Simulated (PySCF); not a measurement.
Donors bound to Zr(F)4. All species are isolated molecules in the gas phase. One relaxed conformer stands for each flexible species; it need not be the lowest. Strings in code marks are SMILES.

Level of theory: TPSSh-D3(BJ)/def2-TZVP // BP86-D3(BJ)/def2-SVP run with PySCF. 

```csv
species,HOMO (eV),HOMO–LUMO gap (eV)
free Lewis acid ([Zr(F)4]),-11.06,9.16
free base NH3,-6.91,7.58
adduct with H2O,[?],[?]
free base H2O,[?],8.28
adduct with CH3OH,-9.09,7.87
free base CH3OH,-7.00,7.75
free base N(CH3)3,-5.41,[?]
free base pyridine,-6.62,5.30
adduct with CH3CN ([Zr(F)4(CH3CN)]),-9.65,7.96
free base CH3CN (`CC#N`),-8.59,[?]
```

**Question.** Fill in the missing entries.

**Answer.** 
- adduct with H2O, HOMO (eV): -9.97
- adduct with H2O, HOMO–LUMO gap (eV): 8.58
- free base H2O, HOMO (eV): -7.84
- free base N(CH3)3, HOMO–LUMO gap (eV): 6.31
- free base CH3CN (`CC#N`), HOMO–LUMO gap (eV): 8.80
